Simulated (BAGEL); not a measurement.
# A workflow on SO2 (sulfur dioxide)

Aim: the energy (HF/cc-pVDZ), then the energy (NEVPT2(2,2)/cc-pVDZ), then the energy (CASPT2(2,2)/cc-pVDZ) of SO2 (sulfur dioxide). 

The results are computed with BAGEL 1.2.2.

## (1) The system as given

SO2: 3 atoms, total charge 0, spin state singlet. SMILES: `O=S=O`. The S2–O3 distance was set to 2.719 Å, away from the relaxed value. At this shape the atoms don't form one bonded unit as the SMILES string has it.

Bond lengths: O1–S2 1.431 Å. A long bond or contact: S2–O3 2.719 Å.

## (2) The energy at HF/cc-pVDZ (density fitting with svp-jkfit) (run 1)

File job.json:

```json
{ "bagel": [

{
  "title": "molecule",
  "basis": "cc-pvdz.json",
  "df_basis": "svp-jkfit",
  "geometry": [
    { "atom": "O", "xyz": [    -2.58187233,     3.53475539,    -1.01449569 ] },
    { "atom": "S", "xyz": [    -0.23116642,     2.98953161,     0.20683430 ] },
    { "atom": "O", "xyz": [     1.33206795,    -1.89592443,     0.51536611 ] }
  ]
},

{
  "title": "hf"
},

{
  "title": "print",
  "file": "orbitals.molden",
  "orbitals": "true"
}

]}
```

The basis set cc-pVDZ is read from a file made from the Basis Set Exchange's data (not shown).

Launch:

```console
$ BAGEL_NUM_THREADS=1 BAGEL job.json > job.out
```

Output:

```text
* using 1 threads per process

  ===============================================================
  ===============================================================

  *** Geometry ***

  { "atom" : "O", "xyz" : [     -2.581872,      3.534755,     -1.014496 ] },
  { "atom" : "S", "xyz" : [     -0.231166,      2.989532,      0.206834 ] },
  { "atom" : "O", "xyz" : [      1.332068,     -1.895924,      0.515366 ] },

  Number of auxiliary basis functions:      282

  Since a DF basis is specified, we compute 2- and 3-index integrals:
    o Being stored without compression. Storage requirement is 0.005 GB

  Number of basis functions:       46
  Number of electrons      :       32

    * METHOD: MOLECULE                             0.04

  *** RHF ***

  === Nuclear Repulsion ===
    81.5563835179

      * DIIS with orbital gradients will be used.

  === RHF iteration (cc-pvdz.json) ===
      0       -545.73834807          0.04394445           0.01
      1       -539.15659111          0.07156323           0.01
      2       -545.72074701          0.04479877           0.01
      3       -546.11258778          0.03214344           0.01
      4       -546.18765787          0.03316797           0.01
      5       -546.32332296          0.02987163           0.01
      6       -546.50970495          0.02704823           0.01
      7       -543.34356458          0.11247143           0.01
      8       -545.89399196          0.05638508           0.01
      9       -546.48653541          0.03651488           0.01
     10       -546.71843828          0.02154144           0.01
     11       -546.83109946          0.01101161           0.01
     12       -546.89498667          0.00620651           0.01
     13       -546.94410086          0.00267093           0.01
     14       -546.94356878          0.00204685           0.01
     15       -546.94736275          0.00053713           0.01
     16       -546.94749259          0.00019965           0.01
     17       -546.94752029          0.00008666           0.01
     18       -546.94752537          0.00002637           0.01
     19       -546.94752594          0.00000784           0.01
     20       -546.94752599          0.00000269           0.01
     21       -546.94752600          0.00000107           0.01
     22       -546.94752600          0.00000043           0.01
     23       -546.94752600          0.00000023           0.01
     24       -546.94752600          0.00000012           0.01
     25       -546.94752600          0.00000005           0.01
     26       -546.94752600          0.00000002           0.01
     27       -546.94752600          0.00000001           0.01
     28       -546.94752600          0.00000000           0.01
    * SCF iteration converged.

    * Permanent dipole moment:
           (   -0.683530,     0.235597,    -0.346553) a.u.

    * METHOD: HF                                   0.25

    * METHOD: PRINT                                0.00

  ===============================================================
```

Wall time 0.5 s (1 thread of AMD EPYC 9R45 (Zen 5), shared host); peak memory 0.15 GiB.

## (3) A single-point energy at NEVPT2(2,2)/cc-pVDZ (density fitting with svp-jkfit) (run 2)

File input.json:

```json
{ "bagel" : [

{
  "title" : "molecule",
  "basis" : "cc-pvdz.json",
  "df_basis" : "svp-jkfit",
  "angstrom" : false,
  "geometry" : [
    { "atom" : "O", "xyz" : [ -2.58187233,  3.53475539, -1.01449569 ] },
    { "atom" : "S", "xyz" : [ -0.23116642,  2.98953161,  0.20683430 ] },
    { "atom" : "O", "xyz" : [  1.33206795, -1.89592443,  0.51536611 ] }
  ]
},
{ "title" : "hf" },
{ "title" : "nevpt2", "nstate" : 1, "nact" : 2, "nclosed" : 15, "active" : [11, 18], "maxiter" : 200, "natocc" : true, "ncore" : 7 },
{ "title" : "print", "file" : "orbitals.molden", "orbitals" : true }

]}
```

The basis set cc-pVDZ is read from a file made from the Basis Set Exchange's data (not shown).

Launch:

```console
$ BAGEL_NUM_THREADS=1 BAGEL input.json > input.out
```

Output:

```text
* using 1 threads per process

  ===============================================================
  ===============================================================

  *** Geometry ***

  { "atom" : "O", "xyz" : [     -2.581872,      3.534755,     -1.014496 ] },
  { "atom" : "S", "xyz" : [     -0.231166,      2.989532,      0.206834 ] },
  { "atom" : "O", "xyz" : [      1.332068,     -1.895924,      0.515366 ] },

  Number of auxiliary basis functions:      282

  Since a DF basis is specified, we compute 2- and 3-index integrals:
    o Being stored without compression. Storage requirement is 0.005 GB

  Number of basis functions:       46
  Number of electrons      :       32

    * METHOD: MOLECULE                             0.05

  *** RHF ***

[... 11 lines left out ...]
    * SCF iteration converged.
[... 1 line left out ...]
    * Permanent dipole moment:
[... 28 lines left out ...]
    * Second-order optimization converged. *

     guess   0:   closed 1.                   open ..

  === FCI iteration ===

      0  0      -546.94530727     8.62e-02      0.00
      1  0      -546.98702506     7.48e-03      0.00
      2  0 *    -546.98745291     9.98e-16      0.00

     * ci vector, state   0, <S^2> = 0.0000
       2.     0.9712858709
       .2    -0.2379154410

  === DF-NEVPT2 calculation ===

    * 3-index integral transformation done
    * assembly done

      NEVPT2 correlation energy:   -0.3877252171      0.02

          (+0)     -0.2669306230
          (+0)'    -0.0495289400
          (+1)     -0.0174748403
          (+1)'    -0.0000000000
          (+2)     -0.0022616082
          (-1)     -0.0482047955
          (-1)'     0.0000000000
          (-2)     -0.0033244099

      NEVPT2 total energy:       -547.3751781305

    * METHOD: NEVPT2                               0.80

    * METHOD: PRINT                                0.00

  ===============================================================
```

Wall time 1.4 s (1 thread of AMD EPYC 9R45 (Zen 5), shared host); peak memory 0.15 GiB.

## (4) A single-point energy at CASPT2(2,2)/cc-pVDZ (density fitting with svp-jkfit) (run 3)

File calc.json:

```json
{ "bagel": [

{
  "title": "molecule",
  "basis": "cc-pvdz.json",
  "df_basis": "svp-jkfit",
  "angstrom": false,
  "geometry": [
    { "atom": "O", "xyz": [    -2.58187233,     3.53475539,    -1.01449569 ] },
    { "atom": "S", "xyz": [    -0.23116642,     2.98953161,     0.20683430 ] },
    { "atom": "O", "xyz": [     1.33206795,    -1.89592443,     0.51536611 ] }
  ]
},

{
  "title": "hf"
},

{
  "title": "casscf",
  "nstate": 1,
  "nact": 2,
  "nclosed": 15,
  "active": [11, 18],
  "maxiter": 200,
  "natocc": true
},

{
  "title": "print",
  "file": "orbitals.molden",
  "orbitals": true
},

{
  "title": "smith",
  "method": "caspt2",
  "ms": true,
  "xms": true,
  "sssr": true,
  "shift": 0.2,
  "shift_imag": true,
  "ncore": 7
}

]}
```

The basis set cc-pVDZ is read from a file made from the Basis Set Exchange's data (not shown).

Launch:

```console
$ BAGEL_NUM_THREADS=1 BAGEL calc.json > calc.out
```

Output:

```text
* using 1 threads per process

  ===============================================================
  ===============================================================

  *** Geometry ***

  { "atom" : "O", "xyz" : [     -2.581872,      3.534755,     -1.014496 ] },
  { "atom" : "S", "xyz" : [     -0.231166,      2.989532,      0.206834 ] },
  { "atom" : "O", "xyz" : [      1.332068,     -1.895924,      0.515366 ] },

  Number of auxiliary basis functions:      282

  Since a DF basis is specified, we compute 2- and 3-index integrals:
    o Being stored without compression. Storage requirement is 0.005 GB

  Number of basis functions:       46
  Number of electrons      :       32

    * METHOD: MOLECULE                             0.04

  *** RHF ***

[... 11 lines left out ...]
    * SCF iteration converged.
[... 1 line left out ...]
    * Permanent dipole moment:
[... 27 lines left out ...]
    * Second-order optimization converged. *
[... 9 lines left out ...]
     * ci vector, state   0, <S^2> = 0.0000
[... 16 lines left out ...]
    * Zeroth order energy : state  0       -1.0021115995
[... 4 lines left out ...]
       #      aibj      arbs      arbi      airj      risj      airs      arst      rist         Etot      error   time
[... 2 lines left out ...]
       0  -0.26624  -0.00394  -0.04808  -0.01842  -0.00318  -0.04565  -0.00000   0.00000   -0.3855016  0.0026038   0.01
       1  -0.26638  -0.00395  -0.04816  -0.01863  -0.00333  -0.04616  -0.00000   0.00000   -0.3866125  0.0003568   0.01
       2  -0.26638  -0.00395  -0.04815  -0.01864  -0.00334  -0.04618   0.00000  -0.00000   -0.3866409  0.0000791   0.01
       3  -0.26638  -0.00395  -0.04815  -0.01863  -0.00335  -0.04618   0.00000   0.00000   -0.3866420  0.0000158   0.01
       4  -0.26638  -0.00395  -0.04815  -0.01863  -0.00335  -0.04618   0.00000   0.00000   -0.3866421  0.0000041   0.01
       5  -0.26638  -0.00395  -0.04815  -0.01863  -0.00335  -0.04618  -0.00000  -0.00000   -0.3866421  0.0000008   0.01

      ------------------------------------------------------------------------------------------------------------------

    * CASPT2 energy : state  0     -547.3758328272
        w/o shift correction       -547.3740950013
        reference weight              0.8955713631

    * METHOD: SMITH                                0.06

  ===============================================================
```

Wall time 1.2 s (1 thread of AMD EPYC 9R45 (Zen 5), shared host); peak memory 0.15 GiB.

## (5) Outcome

```
                                quantity          value
         run 1, HF/cc-pVDZ: total energy  -546.94753 Eh
        run 1, HF/cc-pVDZ: dipole moment         2.04 D
          run 1, HF/cc-pVDZ: HOMO energy       -9.21 eV
          run 1, HF/cc-pVDZ: LUMO energy       -0.57 eV
        run 1, HF/cc-pVDZ: HOMO–LUMO gap        8.64 eV
run 2, NEVPT2(2,2)/cc-pVDZ: total energy  -547.37518 Eh
run 3, CASPT2(2,2)/cc-pVDZ: total energy  -547.37583 Eh
```

What this shows: One bond (run 1, HF/cc-pVDZ) is far stretched, which a spin-restricted single reference describes badly; a broken-symmetry solution may lie lower.
